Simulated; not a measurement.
**Nudged elastic band run: CH$_{6}$NO**

Input:

```yaml
crystal:
  periodic: [false, false, false]
  atoms:
    - { symbol: H, position_ang: [-0.087964, -0.675071, -0.457162] }
    - { symbol: O, position_ang: [0.089355, -0.157701, -1.264279] }
    - { symbol: C, position_ang: [0.301001, 1.166857, -0.872403] }
    - { symbol: "N", position_ang: [-0.399352, -1.481403, 1.26918] }
    - { symbol: H, position_ang: [0.509709, 1.770567, -1.771704] }
    - { symbol: H, position_ang: [-0.577282, 1.628673, -0.370025] }
    - { symbol: H, position_ang: [1.168569, 1.29587, -0.188497] }
    - { symbol: H, position_ang: [0.299782, -1.855068, 1.932393] }
    - { symbol: H, position_ang: [-1.303818, -1.692624, 1.722596] }
magnetization:
  spin_polarized: true
  initial_magnetization: 1
basis:
  gaussian: { orbitals: def2-SVP }
hamiltonian:
  xc: b3lyp
  dispersion: d4
neb:
  order_check: false
  images: 7
  f_tol: 0.05
  max_iterations: 60
  final_atoms:
    - { symbol: H, position_ang: [-0.0954577, -1.22673054, 0.27169661] }
    - { symbol: O, position_ang: [0.3485493, -0.05150035, -1.57196523] }
    - { symbol: C, position_ang: [0.32728327, 1.14071894, -0.92476881] }
    - { symbol: "N", position_ang: [-0.47448943, -1.08491405, 1.21312788] }
    - { symbol: H, position_ang: [-0.03101533, 1.99931732, -1.52901051] }
    - { symbol: H, position_ang: [-0.22661933, 1.04266219, 0.03762268] }
    - { symbol: H, position_ang: [1.36904471, 1.35952511, -0.58382418] }
    - { symbol: H, position_ang: [0.14619276, -1.58988648, 1.84922229] }
    - { symbol: H, position_ang: [-1.36348825, -1.58909215, 1.23799828] }
  initial_path:
    images:
      - { positions_ang: [[-0.087964, -0.675071, -0.457162], [0.089355, -0.157701, -1.264279], [0.301001, 1.166857, -0.872403], [-0.399352, -1.481403, 1.26918], [0.509709, 1.770567, -1.771704], [-0.577282, 1.628673, -0.370025], [1.168569, 1.29587, -0.188497], [0.299782, -1.855068, 1.932393], [-1.303818, -1.692624, 1.722596]] }
      - { positions_ang: [[-0.10502569, -0.67317741, -0.28785538], [0.08301113, -0.16349092, -1.18241066], [0.30033039, 1.16409543, -0.8654714], [-0.39845066, -1.42123929, 1.30279392], [0.49823665, 1.70442329, -1.79802868], [-0.57344328, 1.65029063, -0.38909983], [1.17765744, 1.32021087, -0.20848741], [0.31113557, -1.8741772, 1.82271836], [-1.29345155, -1.7068354, 1.60594006]] }
      - { positions_ang: [[-0.12208739, -0.67128381, -0.11854876], [0.07666725, -0.16928085, -1.10054232], [0.29965979, 1.16133385, -0.85853979], [-0.39754932, -1.36107558, 1.33640785], [0.48676431, 1.63827958, -1.82435336], [-0.56960456, 1.67190826, -0.40817466], [1.18674588, 1.34455174, -0.22847781], [0.32248913, -1.89328639, 1.71304372], [-1.28308509, -1.7210468, 1.48928413]] }
      - { positions_ang: [[-0.13914908, -0.66939022, 0.05075786], [0.07032338, -0.17507077, -1.01867397], [0.29898918, 1.15857228, -0.85160819], [-0.39664798, -1.30091186, 1.37002177], [0.47529196, 1.57213587, -1.85067804], [-0.56576584, 1.69352589, -0.42724949], [1.19583433, 1.3688926, -0.24846822], [0.3338427, -1.91239559, 1.60336908], [-1.27271864, -1.73525821, 1.37262819]] }
      - { positions_ang: [[-0.15621077, -0.66749663, 0.22006449], [0.06397951, -0.18086069, -0.93680563], [0.29831858, 1.1558107, -0.84467658], [-0.39574664, -1.24074815, 1.40363569], [0.46381961, 1.50599217, -1.87700272], [-0.56192712, 1.71514353, -0.44632432], [1.20492277, 1.39323347, -0.26845862], [0.34519626, -1.93150479, 1.49369445], [-1.26235219, -1.74946961, 1.25597225]] }
      - { positions_ang: [[-0.1410225, -0.80730511, 0.23297252], [0.13512196, -0.14852061, -1.09559553], [0.30555975, 1.15203776, -0.86469964], [-0.41543234, -1.20178963, 1.35600874], [0.34011088, 1.62932346, -1.79000467], [-0.47810018, 1.54702319, -0.32533757], [1.24595325, 1.38480638, -0.34730001], [0.29544539, -1.84610021, 1.58257641], [-1.2876362, -1.70937524, 1.25147876]] }
      - { positions_ang: [[-0.12583423, -0.94711358, 0.24588055], [0.20626441, -0.11618052, -1.25438543], [0.31280092, 1.14826482, -0.8847227], [-0.43511804, -1.1628311, 1.30838178], [0.21640214, 1.75265475, -1.70300662], [-0.39427323, 1.37890286, -0.20435082], [1.28698374, 1.37637929, -0.4261414], [0.24569451, -1.76069564, 1.67145837], [-1.31292022, -1.66928088, 1.24698526]] }
      - { positions_ang: [[-0.11064597, -1.08692206, 0.25878858], [0.27740686, -0.08384044, -1.41317533], [0.3200421, 1.14449188, -0.90474575], [-0.45480373, -1.12387258, 1.26075483], [0.0926934, 1.87598604, -1.61600856], [-0.31044628, 1.21078252, -0.08336407], [1.32801422, 1.3679522, -0.50498279], [0.19594364, -1.67529106, 1.76034033], [-1.33820424, -1.62918651, 1.24249177]] }
      - { positions_ang: [[-0.0954577, -1.22673054, 0.27169661], [0.3485493, -0.05150035, -1.57196523], [0.32728327, 1.14071894, -0.92476881], [-0.47448943, -1.08491405, 1.21312788], [-0.03101533, 1.99931732, -1.52901051], [-0.22661933, 1.04266219, 0.03762268], [1.36904471, 1.35952511, -0.58382418], [0.14619276, -1.58988648, 1.84922229], [-1.36348825, -1.58909215, 1.23799828]] }
```

Command:

```bash
$ dft run input.yaml --threads 2 --pin off --max-ram 3072MiB --backend cpu --events-out ev --progress --plain --runs-dir out
```

Output, in part (warnings, iteration lines, the closing report on the highest movable image, with atoms numbered from 0):

```
NEB end point (image 0): max|allowed force component| = 8.706e-3 eV/Å (the criterion of neb.relax_end_points is 1.000e-2)
NEB end point (image 8): max|allowed force component| = 2.230e-2 eV/Å (the criterion of neb.relax_end_points is 1.000e-2)
NEB iter   1: max|band force component| = 3.760e0 eV/Å  barrier→ = 0.7410 eV  barrier← = 0.9012 eV  Δτ_max = 0.2000 Å  (700 SCF iters)
NEB iter   2: max|band force component| = 1.730e0 eV/Å  barrier→ = 0.3553 eV  barrier← = 0.5155 eV  Δτ_max = 0.1985 Å  (322 SCF iters)
NEB iter   3: max|band force component| = 1.922e0 eV/Å  barrier→ = 0.3145 eV  barrier← = 0.4747 eV  Δτ_max = 0.1000 Å  (346 SCF iters)
NEB iter   4: max|band force component| = 4.967e-1 eV/Å  barrier→ = 0.3077 eV  barrier← = 0.4680 eV  CI = image 4  Δτ_max = 0.1127 Å  (349 SCF iters)
NEB iter   5: max|band force component| = 4.927e-1 eV/Å  barrier→ = 0.3148 eV  barrier← = 0.4751 eV  CI = image 4  Δτ_max = 0.0961 Å  (270 SCF iters)
NEB iter   6: max|band force component| = 1.894e-1 eV/Å  barrier→ = 0.3128 eV  barrier← = 0.4731 eV  CI = image 4  Δτ_max = 0.0870 Å  (305 SCF iters)
NEB iter   7: max|band force component| = 8.680e-2 eV/Å  barrier→ = 0.3104 eV  barrier← = 0.4706 eV  CI = image 4  Δτ_max = 0.2000 Å  (328 SCF iters)
NEB iter   8: max|band force component| = 3.206e-1 eV/Å  barrier→ = 0.2993 eV  barrier← = 0.4595 eV  CI = image 4  Δτ_max = 0.1007 Å  (268 SCF iters)
NEB iter   9: max|band force component| = 2.884e-1 eV/Å  barrier→ = 0.2907 eV  barrier← = 0.4510 eV  CI = image 4  Δτ_max = 0.0999 Å  (277 SCF iters)
NEB iter  10: max|band force component| = 1.958e-1 eV/Å  barrier→ = 0.2810 eV  barrier← = 0.4412 eV  CI = image 4  Δτ_max = 0.1993 Å  (269 SCF iters)
NEB iter  11: max|band force component| = 2.068e-1 eV/Å  barrier→ = 0.2590 eV  barrier← = 0.4193 eV  CI = image 4  Δτ_max = 0.1971 Å  (271 SCF iters)
NEB iter  12: max|band force component| = 2.111e-1 eV/Å  barrier→ = 0.2374 eV  barrier← = 0.3976 eV  CI = image 4  Δτ_max = 0.1852 Å  (282 SCF iters)
NEB iter  13: max|band force component| = 2.496e-1 eV/Å  barrier→ = 0.2228 eV  barrier← = 0.3830 eV  CI = image 4  Δτ_max = 0.0948 Å  (254 SCF iters)
NEB iter  14: max|band force component| = 1.388e-1 eV/Å  barrier→ = 0.2187 eV  barrier← = 0.3789 eV  CI = image 4  Δτ_max = 0.0946 Å  (257 SCF iters)
NEB iter  15: max|band force component| = 6.023e-2 eV/Å  barrier→ = 0.2165 eV  barrier← = 0.3768 eV  CI = image 4  Δτ_max = 0.1890 Å  (283 SCF iters)
NEB iter  16: max|band force component| = 5.967e-1 eV/Å  barrier→ = 0.2163 eV  barrier← = 0.3765 eV  CI = image 4  Δτ_max = 0.0958 Å  (279 SCF iters)
NEB iter  17: max|band force component| = 2.181e-1 eV/Å  barrier→ = 0.2163 eV  barrier← = 0.3765 eV  CI = image 4  Δτ_max = 0.1866 Å  (272 SCF iters)
NEB iter  18: max|band force component| = 1.424e-1 eV/Å  barrier→ = 0.2163 eV  barrier← = 0.3765 eV  CI = image 4  Δτ_max = 0.1871 Å  (296 SCF iters)
NEB iter  19: max|band force component| = 1.787e-1 eV/Å  barrier→ = 0.2163 eV  barrier← = 0.3765 eV  CI = image 4  Δτ_max = 0.0940 Å  (252 SCF iters)
NEB iter  20: max|band force component| = 1.300e-1 eV/Å  barrier→ = 0.2163 eV  barrier← = 0.3765 eV  CI = image 4  Δτ_max = 0.0943 Å  (245 SCF iters)
NEB iter  21: max|band force component| = 5.559e-2 eV/Å  barrier→ = 0.2163 eV  barrier← = 0.3765 eV  CI = image 4  Δτ_max = 0.0841 Å  (279 SCF iters)
NEB iter  22: max|band force component| = 4.541e-2 eV/Å  barrier→ = 0.2163 eV  barrier← = 0.3765 eV  CI = image 4  Δτ_max = 0.0000 Å  (567 SCF iters)
Total energy: -4665.97343520 eV, -171.4713610332 hartree
Atom 0 at    -0.786483    -0.617330     0.053163 Å, force     0.000145    -0.000227    -0.000039 eV/Å
Atom 1 at    -0.340251    -0.218936    -0.947636 Å, force    -0.000423    -0.000667    -0.000099 eV/Å
Atom 2 at     0.362748     0.961788    -0.740543 Å, force     0.000702     0.000978     0.000101 eV/Å
Atom 3 at    -0.687036    -1.204034     1.147245 Å, force    -0.000332     0.000290     0.000097 eV/Å
Atom 4 at     0.400602     1.506054    -1.704462 Å, force    -0.000113    -0.000103     0.000124 eV/Å
Atom 5 at    -0.115454     1.641429    -0.005118 Å, force    -0.000013    -0.000120    -0.000030 eV/Å
Atom 6 at     1.417112     0.800370    -0.430328 Å, force    -0.000178    -0.000077    -0.000043 eV/Å
Atom 7 at     0.043634    -0.741179     1.702840 Å, force     0.000100    -0.000049    -0.000025 eV/Å
Atom 8 at    -0.294872    -2.128061     0.924938 Å, force     0.000113    -0.000026    -0.000087 eV/Å
Dipole moment:     0.352176     0.048966     0.279764 e Å
```

The run converged. The profile has 2 maxima (images 4, 6) with wells between them (image 5): this band takes more than one step, which may be the mechanism or a detour left from its start path. A vibrational analysis at the climbing image gives one clearly imaginary mode, 1505i cm⁻¹: a first-order saddle point.

Final band (atoms are numbered from 1 in the order of the input):

```
image  path coordinate (Å)  energy (kJ/mol)  H1–O2 (Å)  H1–N4 (Å)
    0                 0.00              0.0       0.97       1.93
    1                 0.79              0.1       0.98       1.92
    2                 1.58              0.2       0.98       1.92
    3                 2.38              2.2       0.98       1.81
    4                 3.17             20.9       1.17       1.25
    5                 4.41            -10.7       2.27       1.02
    6                 5.66             -4.5       2.13       1.02
    7                 6.91             -8.3       2.16       1.02
    8                 8.15            -15.5       2.23       1.02
```

The run took 4.2 min on 2 threads of Arm Neoverse V2, on a shared host, peak memory 0.17 GiB.
